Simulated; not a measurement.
# BFH5Si with multiplicity 2: reaction (atom abstraction by a radical), part 3 of 4

How high is the barrier for the reaction (atom abstraction by a radical)? Relax the two ends, then run a nudged elastic band between them. Meant to form: F2–Si5; to break: B1–F2. The start is a guess near the saddle point, from which both ends are pulled out.

UKS PBE/6-31G*. Earlier steps stand in the parts before.

### Step 8. What the band shows

The 7 inner images lie between the fixed ends 0 and 8. Energy is taken from image 0, and the path length is the program's own coordinate along the band.

| image | path (Å) | energy (eV) | F2–Si5 (Å) | B1–F2 (Å) | band force (eV/Å) |
| --- | --- | --- | --- | --- | --- |
| 0 | 0.000 | 0.0000 | 3.35 | 1.33 | - |
| 1 | 0.912 | 0.0150 | 3.49 | 1.33 | 0.011 |
| 2* | 1.820 | 0.0365 | 3.59 | 1.33 | 0.010 |
| 3 | 2.756 | 0.0175 | 3.50 | 1.33 | 0.038 |
| 4 | 3.696 | 0.0013 | 3.38 | 1.33 | 0.028 |
| 5 | 4.636 | 0.0045 | 3.43 | 1.33 | 0.018 |
| 6 | 5.575 | -0.0312 | 3.34 | 1.34 | 0.009 |
| 7 | 6.515 | -0.1850 | 3.00 | 1.36 | 0.012 |
| 8 | 7.454 | -0.3814 | 2.99 | 1.36 | - |

The star marks the climbing image.

image, energy (eV) and a bar:
```
        0      0.000 ###########################
        1      0.015 ############################
        2      0.036 ##############################
        3      0.018 #############################
        4      0.001 ###########################
        5      0.004 ############################
        6     -0.031 #########################
        7     -0.185 ##############
        8     -0.381
```

How the highest energy settled:

| iteration | highest image above image 0 (eV) | largest band force (eV/Å) |
| --- | --- | --- |
| 1 | 17.5545 | 84.045 |
| 4 | 1.3243 | 5.997 |
| 7 | 1.1567 | 1.956 |
| 10 | 0.7234 | 1.657 |
| 13 | 0.2716 | 0.433 |
| 16 | 0.1446 | 1.238 |
| 19 | 0.0567 | 0.309 |
| 22 | 0.0375 | 0.325 |
| 25 | 0.0372 | 0.123 |
| 28 | 0.0370 | 0.090 |
| 31 | 0.0365 | 0.038 |

The band as a trajectory file:

```xyz
8
image=0 dE=0.0000
B     0.117    0.158   -0.409
F     0.200    0.570    0.857
H     1.150   -0.043   -0.998
H    -0.983    0.017   -0.881
Si   -0.260   -0.382    4.035
H    -0.547   -0.982    5.382
H     1.218   -0.308    3.790
H    -0.896    0.970    3.906
8
image=1 dE=0.0150
B     0.095    0.107   -0.592
F     0.272    0.204    0.725
H     1.071    0.214   -1.294
H    -1.026   -0.080   -0.998
Si   -0.193   -0.258    4.152
H    -0.761   -1.106    5.254
H     1.306   -0.211    4.235
H    -0.765    1.129    4.201
8
image=2 dE=0.0365
B     0.056    0.009   -0.689
F     0.217   -0.090    0.630
H     1.028    0.276   -1.352
H    -1.050   -0.176   -1.135
Si   -0.090   -0.020    4.207
H    -0.861   -1.171    4.788
H     1.364   -0.118    4.567
H    -0.664    1.290    4.666
8
image=3 dE=0.0175
B     0.066   -0.115   -0.564
F     0.219   -0.485    0.707
H     1.036    0.302   -1.149
H    -1.033   -0.221   -1.052
Si   -0.125    0.253    4.109
H    -0.912   -1.016    4.269
H     1.344   -0.014    4.278
H    -0.594    1.297    5.083
8
image=4 dE=0.0013
B     0.082   -0.201   -0.351
F     0.212   -0.800    0.834
H     1.033    0.407   -0.778
H    -0.978   -0.305   -0.919
Si   -0.180    0.429    3.959
H    -0.998   -0.827    3.881
H     1.284    0.130    3.817
H    -0.453    1.166    5.240
8
image=5 dE=0.0045
B     0.084   -0.183   -0.115
F     0.401   -1.180    0.714
H     0.959    0.587   -0.426
H    -1.054   -0.126   -0.512
Si   -0.179    0.384    3.714
H    -0.953   -0.899    3.763
H     1.299    0.128    3.692
H    -0.556    1.290    4.851
8
image=6 dE=-0.0312
B     0.066   -0.149    0.168
F     0.513   -1.334    0.603
H     0.881    0.721   -0.026
H    -1.112   -0.047   -0.075
Si   -0.142    0.305    3.438
H    -0.905   -0.970    3.628
H     1.334    0.095    3.583
H    -0.635    1.379    4.363
8
image=7 dE=-0.1850
B     0.030   -0.073    0.514
F     0.535   -1.328    0.613
H     0.820    0.830    0.338
H    -1.162    0.030    0.316
Si   -0.080    0.180    3.133
H    -0.866   -1.046    3.483
H     1.371    0.019    3.462
H    -0.649    1.387    3.824
8
image=8 dE=-0.3814
B     0.009   -0.062    0.748
F     0.553   -1.236    0.314
H     0.747    0.916    0.758
H    -1.208    0.040    0.702
Si   -0.014    0.053    2.953
H    -0.846   -1.069    3.497
H     1.390   -0.026    3.471
H    -0.632    1.385    3.237
```

### Step 9. Frequencies at the highest image

The geometry is the highest inner image of the first converged band.

Input file input.yaml:

```yaml
crystal:
  periodic: [false, false, false]
  atoms:
    - { symbol: B, position_ang: [0.056026, 0.008612, -0.688639] }
    - { symbol: F, position_ang: [0.217283, -0.090318, 0.629736] }
    - { symbol: H, position_ang: [1.028417, 0.276244, -1.351713] }
    - { symbol: H, position_ang: [-1.049817, -0.176283, -1.135016] }
    - { symbol: Si, position_ang: [-0.090497, -0.01996, 4.207212] }
    - { symbol: H, position_ang: [-0.861223, -1.170515, 4.787846] }
    - { symbol: H, position_ang: [1.364146, -0.117936, 4.567064] }
    - { symbol: H, position_ang: [-0.664334, 1.290155, 4.665711] }
magnetization:
  spin_polarized: true
  initial_magnetization: 1
basis:
  gaussian: { orbitals: "6-31G*" }
hamiltonian:
  xc: pbe
phonons: {}
```

The run is started by

```sh
$ dft run input.yaml --threads 1 --pin off --max-ram 2048MiB --backend cpu --events-out ev --progress --plain --runs-dir out
```

Standard output, shortened:

```text
Warning: RAYON_NUM_THREADS=1 ignored (pool sized by the plan → 1); use --threads N
[...]
Functional definition: PBE
[...]
703 factors; their error is unknown
[...]
mean field -11342.25302683 eV, -416.8201106809 hartree, gradient 5.7e-5 eV, S^2 0.752143; 0 other end points of the search recorded, 0 dependent functions left out
[...]
reference -11342.25306869 eV, -416.8201122191 hartree; 17, 16 occupied and 42, 43 virtual orbitals, 703 factors
[...]
703 factors; their error is unknown
[...]
mean field -11342.25291911 eV, -416.8201067223 hartree, gradient 1.3e-6 eV, S^2 0.752143; 0 other end points of the search recorded, 0 dependent functions left out
[...]
WARN: phonons: 4 modes above zero are rigid motions of the cell's bodies and no vibrations: the zero-point energy, free energy, entropy and heat capacity leave them out. With what each would have added to F at 1000 K, by the weight of its row in the mesh: 0.00 cm⁻¹ (-1.052 eV; rigid [...]
WARN: phonons: modes at or below zero, which the zero-point energy, F, S and C_V leave out: 4, the lowest at -95.84 cm⁻¹. A minimum has none, and a first-order saddle one
[...]
Atom 3 at    -1.049817    -0.176283    -1.135016 Å, force    -0.000091     0.001115    -0.001042 eV/Å
Atom 4 at    -0.090497    -0.019960     4.207212 Å, force    -0.003031     0.002241     0.000501 eV/Å
Atom 5 at    -0.861223    -1.170515     4.787846 Å, force    -0.000146    -0.001660     0.004503 eV/Å
Atom 6 at     1.364146    -0.117936     4.567064 Å, force    -0.002698     0.000154    -0.007084 eV/Å
Atom 7 at    -0.664334     1.290155     4.665711 Å, force     0.001951    -0.001287     0.000186 eV/Å
Dipole moment:    -0.006843     0.004591    -0.111946 e Å
Vibrations: -95.84 -72.81 -19.30 -10.63 24.91 50.18 712.98 894.46 895.24 1014.51 1073.83 1157.52 1344.08 2148.48 2194.74 2195.91 2547.53 2650.63 cm⁻¹, zero-point energy 1.171960 eV
```

Wall time 57 s (1 thread of Arm Neoverse V1, shared host); peak memory 0.11 GiB.

Of 18 modes, 2 are imaginary by more than 30 cm⁻¹ (96i, 73i cm⁻¹).

### Step 10. The band again, with other settings

crystal.atoms is end A as relaxed above, and neb.final_atoms is end B, turned to lie on A. With 7 inner images the band has 9 in all. The start path is listed, through a guess of the saddle.

Input file input.yaml:

```yaml
crystal:
  periodic: [false, false, false]
  atoms:
    - { symbol: B, position_ang: [0.117369, 0.158447, -0.408822] }
    - { symbol: F, position_ang: [0.200268, 0.569777, 0.85694] }
    - { symbol: H, position_ang: [1.149747, -0.043353, -0.998189] }
    - { symbol: H, position_ang: [-0.982932, 0.017398, -0.880963] }
    - { symbol: Si, position_ang: [-0.259788, -0.382473, 4.035071] }
    - { symbol: H, position_ang: [-0.547145, -0.982197, 5.3821] }
    - { symbol: H, position_ang: [1.218288, -0.30751, 3.789742] }
    - { symbol: H, position_ang: [-0.895806, 0.96991, 3.906321] }
magnetization:
  spin_polarized: true
  initial_magnetization: 1
basis:
  gaussian: { orbitals: "6-31G*" }
hamiltonian:
  xc: pbe
neb:
  order_check: false
  images: 7
  f_tol: 0.05
  max_iterations: 10
  final_atoms:
    - { symbol: B, position_ang: [0.00875713, -0.06236455, 0.74844962] }
    - { symbol: F, position_ang: [0.55267079, -1.23611943, 0.31443751] }
    - { symbol: H, position_ang: [0.74742984, 0.91617567, 0.75843924] }
    - { symbol: H, position_ang: [-1.20771054, 0.04011756, 0.70242848] }
    - { symbol: Si, position_ang: [-0.01359052, 0.05275824, 2.95269654] }
    - { symbol: H, position_ang: [-0.84576125, -1.06935099, 3.4974989] }
    - { symbol: H, position_ang: [1.39008943, -0.0259233, 3.47119875] }
    - { symbol: H, position_ang: [-0.63188389, 1.3847058, 3.23705096] }
  initial_path:
    images:
      - { positions_ang: [[0.117369, 0.158447, -0.408822], [0.200268, 0.569777, 0.85694], [1.149747, -0.043353, -0.998189], [-0.982932, 0.017398, -0.880963], [-0.259788, -0.382473, 4.035071], [-0.547145, -0.982197, 5.3821], [1.218288, -0.30751, 3.789742], [-0.895806, 0.96991, 3.906321]] }
      - { positions_ang: [[0.0907678, 0.11811254, -0.3066083], [0.15074675, 0.42718884, 1.03520663], [1.12341845, -0.02680653, -0.89595042], [-0.99116116, 0.00545616, -0.81089221], [-0.196938, -0.28630189, 3.89129698], [-0.59150122, -1.0301422, 5.02285295], [1.25491134, -0.23724798, 3.83108294], [-0.84024295, 1.02974005, 3.91521143]] }
      - { positions_ang: [[0.06416659, 0.07777809, -0.2043946], [0.10122549, 0.28460068, 1.21347326], [1.0970899, -0.01026006, -0.79371184], [-0.99939031, -0.00648567, -0.74082141], [-0.13408801, -0.19013079, 3.74752296], [-0.63585744, -1.0780874, 4.66360589], [1.29153468, -0.16698596, 3.87242389], [-0.78467989, 1.08957011, 3.92410185]] }
      - { positions_ang: [[0.03756539, 0.03744363, -0.10218091], [0.05170424, 0.14201252, 1.3917399], [1.07076135, 0.00628641, -0.69147326], [-1.00761947, -0.01842751, -0.67075062], [-0.07123801, -0.09395968, 3.60374893], [-0.68021366, -1.12603259, 4.30435884], [1.32815801, -0.09672394, 3.91376483], [-0.72911684, 1.14940016, 3.93299228]] }
      - { positions_ang: [[0.01096418, -0.00289082, 3.279e-05], [0.00218298, -0.00057564, 1.57000653], [1.0444328, 0.02283288, -0.58923468], [-1.01584862, -0.03036934, -0.60067982], [-0.00838802, 0.00221143, 3.45997491], [-0.72456988, -1.17397779, 3.94511179], [1.36478135, -0.02646192, 3.95510578], [-0.67355379, 1.20923021, 3.9418827]] }
      - { positions_ang: [[0.01041242, -0.01775925, 0.187137], [0.13980493, -0.30946159, 1.25611428], [0.97018206, 0.24616857, -0.2523162], [-1.0638141, -0.01274761, -0.27490275], [-0.00968864, 0.01484813, 3.33315532], [-0.75486772, -1.14782109, 3.83320857], [1.37110837, -0.02632727, 3.83412902], [-0.66313631, 1.25309911, 3.76567477]] }
      - { positions_ang: [[0.00986065, -0.03262769, 0.37424121], [0.27742689, -0.61834753, 0.94222202], [0.89593132, 0.46950427, 0.08460228], [-1.11177958, 0.00487411, 0.05087433], [-0.01098927, 0.02748483, 3.20633572], [-0.78516556, -1.12166439, 3.72130535], [1.37743539, -0.02619261, 3.71315227], [-0.65271884, 1.29696801, 3.58946683]] }
      - { positions_ang: [[0.00930889, -0.04749612, 0.56134541], [0.41504884, -0.92723348, 0.62832977], [0.82168058, 0.69283997, 0.42152076], [-1.15974506, 0.02249584, 0.3766514], [-0.01228989, 0.04012153, 3.07951613], [-0.81546341, -1.09550769, 3.60940213], [1.38376241, -0.02605796, 3.59217551], [-0.64230137, 1.34083691, 3.41325889]] }
      - { positions_ang: [[0.00875713, -0.06236455, 0.74844962], [0.55267079, -1.23611943, 0.31443751], [0.74742984, 0.91617567, 0.75843924], [-1.20771054, 0.04011756, 0.70242848], [-0.01359052, 0.05275824, 2.95269654], [-0.84576125, -1.06935099, 3.4974989], [1.39008943, -0.0259233, 3.47119875], [-0.63188389, 1.3847058, 3.23705096]] }
```

The run is started by

```sh
$ dft run input.yaml --threads 1 --pin off --max-ram 2048MiB --backend cpu --events-out ev --progress --plain --runs-dir out
```

Standard output:

```text
Warning: RAYON_NUM_THREADS=1 ignored (pool sized by the plan → 1); use --threads N
[... 6 set-up lines as earlier in the session ...]
703 factors; their error is unknown
mean field evaluation 1: about -11341.1309 eV, gradient 1.6e1 eV
mean field evaluation 2: about -11340.5630 eV, gradient 2.4e1 eV
mean field evaluation 4: about -11342.3483 eV, gradient 7.1e-1 eV
mean field evaluation 8: about -11342.2895 eV, gradient 1.1e-1 eV
mean field -11342.28951981 eV, -416.8214517731 hartree, gradient 5.8e-5 eV, S^2 0.752114; 0 other end points of the search recorded, 0 dependent functions left out
[... 4 lines left out ...]
mean field -11342.67091083 eV, -416.8354676344 hartree, gradient 3.5e-5 eV, S^2 0.751776; 0 other end points of the search recorded, 0 dependent functions left out
[... 2 lines left out ...]
NEB end point (image 0): max|allowed force component| = 1.610e-2 eV/Å (the criterion of neb.relax_end_points is 1.000e-2)
NEB end point (image 8): max|allowed force component| = 7.545e-3 eV/Å (the criterion of neb.relax_end_points is 1.000e-2)
[... 2 lines left out ...]
mean field -11342.10078288 eV, -416.8145158190 hartree, gradient 5.4e-5 eV, S^2 0.752148; 0 other end points of the search recorded, 0 dependent functions left out
[... 4 lines left out ...]
mean field -11341.67628873 eV, -416.7989159464 hartree, gradient 1.5e-5 eV, S^2 0.752242; 1 other end points of the search recorded, 0 dependent functions left out
[... 3 lines left out ...]
mean field -11341.09924182 eV, -416.7777098639 hartree, gradient 1.5e-5 eV, S^2 0.752697; 1 other end points of the search recorded, 0 dependent functions left out
[... 4 lines left out ...]
mean field -11340.50819649 eV, -416.7559893483 hartree, gradient 2.7e-5 eV, S^2 0.753300; 6 other end points of the search recorded, 0 dependent functions left out
[... 4 lines left out ...]
mean field -11338.94632911 eV, -416.6985917808 hartree, gradient 1.4e-5 eV, S^2 0.752702; 0 other end points of the search recorded, 0 dependent functions left out
[... 3 lines left out ...]
mean field -11324.73503735 eV, -416.1763364414 hartree, gradient 1.7e-5 eV, S^2 0.752626; 0 other end points of the search recorded, 0 dependent functions left out
[... 4 lines left out ...]
mean field -11334.87321445 eV, -416.5489075779 hartree, gradient 1.2e-5 eV, S^2 0.752268; 0 other end points of the search recorded, 0 dependent functions left out
[... from here on, the SCF cycles and remarks between the steps are left out, and one step in 2 is shown ...]
NEB iter   1: max|band force component| = 8.404e1 eV/Å  barrier→ = 17.5545 eV  barrier← = 17.9359 eV  Δτ_max = 0.2000 Å  (353 SCF iters)
NEB iter   2: max|band force component| = 2.651e1 eV/Å  barrier→ = 5.2331 eV  barrier← = 5.6145 eV  Δτ_max = 0.1985 Å  (246 SCF iters)
NEB iter   4: max|band force component| = 5.997e0 eV/Å  barrier→ = 1.3243 eV  barrier← = 1.7057 eV  Δτ_max = 0.2000 Å  (244 SCF iters)
NEB iter   6: max|band force component| = 1.815e0 eV/Å  barrier→ = 1.2003 eV  barrier← = 1.5817 eV  Δτ_max = 0.2000 Å  (243 SCF iters)
NEB iter   8: max|band force component| = 2.390e0 eV/Å  barrier→ = 1.0501 eV  barrier← = 1.4314 eV  Δτ_max = 0.0502 Å  (202 SCF iters)
NEB iter  10: max|band force component| = 1.657e0 eV/Å  barrier→ = 0.7234 eV  barrier← = 1.1048 eV  Δτ_max = 0.1005 Å  (203 SCF iters)
[...]
this run last wrote the band of iteration 10 to <dir>
Error: NEB band did not converge after 10 iterations: max|band force component| = 1.66e0 eV/Å (threshold 5.0e-2); raise `neb.max_iterations` in a new run, which can start from the last band evaluated (`neb.initial_path`, with `crystal.atoms` and `neb.final_atoms` set to its first and last images), add images, or start from endpoints closer to local minima. Where this run's directory can be resumed (`checkpoint.write`), a resume goes on for up to `neb.max_iterations` more; to start a new run from the last band, take its images' positions from the `neb_iteration` event of iteration 10 (`data.images[].positions_ang`), in the event stream of the run that computed that iteration (not this run's, if it was resumed behind it). With `checkpoint.write`, `steps/00-neb/state/checkpoint.json` in the run directory holds the last saved band, under `neb.evaluated.images[].positions_ang` (a band under a hybrid functional on support functions is neither saved nor resumed: `neb.initial_path` says where its path is): check the last entry of `neb.iterations` there, which is earlier than 10 if that iteration was not saved or its write failed. If the band's step has no `state` directory and holds `state.next`, a write was cut short, and the file is under `state.next` instead (behind a loss of power it can be under `state.prev`)
this run wrote the band of iteration 10 to <dir> as well, whether or not its events were kept: a new run's `neb.initial_path` can list its `images[].positions_ang`
a run's events are kept only if it was started with --events-out <file>, and are in that file
```

Wall time 3 min (1 thread of Arm Neoverse V1, shared host); peak memory 0.13 GiB.

### Step 11. What the band shows

The run ended unconverged after 10 band iterations. The table shows its last band, which is no minimum-energy path. The 7 inner images lie between the fixed ends 0 and 8. Energy is taken from image 0, and the path length is the program's own coordinate along the band.

| image | path (Å) | energy (eV) | F2–Si5 (Å) | B1–F2 (Å) | band force (eV/Å) |
| --- | --- | --- | --- | --- | --- |
| 0 | 0.000 | 0.0000 | 3.35 | 1.33 | - |
| 1 | 0.984 | 0.0222 | 3.44 | 1.33 | 0.105 |
| 2 | 1.968 | 0.0416 | 3.41 | 1.33 | 0.182 |
| 3 | 2.947 | 0.0759 | 3.04 | 1.33 | 0.131 |
| 4 | 3.911 | 0.7234 | 2.22 | 1.37 | 1.657 |
| 5 | 4.833 | 0.0532 | 3.05 | 1.34 | 0.095 |
| 6 | 5.756 | -0.0281 | 3.30 | 1.34 | 0.099 |
| 7 | 6.678 | -0.1857 | 3.00 | 1.36 | 0.126 |
| 8 | 7.600 | -0.3814 | 2.99 | 1.36 | - |

image, energy (eV) and a bar:
```
        0      0.000 ##########
        1      0.022 ###########
        2      0.042 ###########
        3      0.076 ############
        4      0.723 ##############################
        5      0.053 ############
        6     -0.028 ##########
        7     -0.186 #####
        8     -0.381
```

### Step 12. Dynamics from the top

It starts at the highest inner image of the first converged band: 200 steps of 0.5 fs at constant energy, with velocities drawn for 300 K.

Input file input.yaml:

```yaml
crystal:
  periodic: [false, false, false]
  atoms:
    - { symbol: B, position_ang: [0.056026, 0.008612, -0.688639] }
    - { symbol: F, position_ang: [0.217283, -0.090318, 0.629736] }
    - { symbol: H, position_ang: [1.028417, 0.276244, -1.351713] }
    - { symbol: H, position_ang: [-1.049817, -0.176283, -1.135016] }
    - { symbol: Si, position_ang: [-0.090497, -0.01996, 4.207212] }
    - { symbol: H, position_ang: [-0.861223, -1.170515, 4.787846] }
    - { symbol: H, position_ang: [1.364146, -0.117936, 4.567064] }
    - { symbol: H, position_ang: [-0.664334, 1.290155, 4.665711] }
magnetization:
  spin_polarized: true
  initial_magnetization: 1
basis:
  gaussian: { orbitals: "6-31G*" }
hamiltonian:
  xc: pbe
md:
  timestep: 0.5
  n_steps: 200
  ensemble: nve
  temperature: 300.0
  initial_velocities: maxwell_boltzmann
  seed: 11151
```

The run is started by

```sh
$ dft run input.yaml --threads 1 --pin off --max-ram 2048MiB --backend cpu --events-out ev --progress --plain --runs-dir out
```

Standard output, shortened:

```text
Warning: RAYON_NUM_THREADS=1 ignored (pool sized by the plan → 1); use --threads N
[...]
[... 1 set-up line as earlier in the session ...]
[...]
703 factors; their error is unknown
[...]
mean field -11342.25302683 eV, -416.8201106809 hartree, gradient 5.7e-5 eV, S^2 0.752143; 0 other end points of the search recorded, 0 dependent functions left out
[...]
reference -11342.25306869 eV, -416.8201122191 hartree; 17, 16 occupied and 42, 43 virtual orbitals, 703 factors
[...]
md step    96: t =    48.00 fs  T =   233.8 K  F+E_penalty+E_count = -11342.20132725 eV  E_kin = 0.181346 eV  conserved = -11342.01998111 eV  (30 SCF iters)
md step    97: t =    48.50 fs  T =   220.4 K  F+E_penalty+E_count = -11342.19079425 eV  E_kin = 0.170896 eV  conserved = -11342.01989826 eV  (25 SCF iters)
md step    98: t =    49.00 fs  T =   209.3 K  F+E_penalty+E_count = -11342.18214391 eV  E_kin = 0.162308 eV  conserved = -11342.01983554 eV  (24 SCF iters)
```

### Step 13. The output, continued: dynamics from the highest image of the converged band

The log, continued, shortened:

```text
md step    99: t =    49.50 fs  T =   201.9 K  F+E_penalty+E_count = -11342.17635227 eV  E_kin = 0.156547 eV  conserved = -11342.01980479 eV  (24 SCF iters)
[...]
md step   124: t =    62.00 fs  T =   227.8 K  F+E_penalty+E_count = -11342.19675506 eV  E_kin = 0.176667 eV  conserved = -11342.02008830 eV  (29 SCF iters)
[...]
Atom 4 at    -0.139236     0.124621     4.197940 Å, force    -0.188008     0.154978    -0.516538 eV/Å
Atom 5 at    -0.909486    -0.701939     3.193970 Å, force    -0.037694    -0.037022     0.377220 eV/Å
Atom 6 at     1.211074     0.345418     3.621953 Å, force     0.310122     0.090706     0.024739 eV/Å
Atom 7 at    -0.070490    -0.355171     5.606452 Å, force    -0.080851    -0.220711     0.104385 eV/Å
Dipole moment:    -0.027552     0.029881    -0.042742 e Å
```

Run time: 7.2 min. Hardware: 1 thread of Arm Neoverse V1, shared host; peak memory 0.11 GiB.

[end of part 3 of 4]
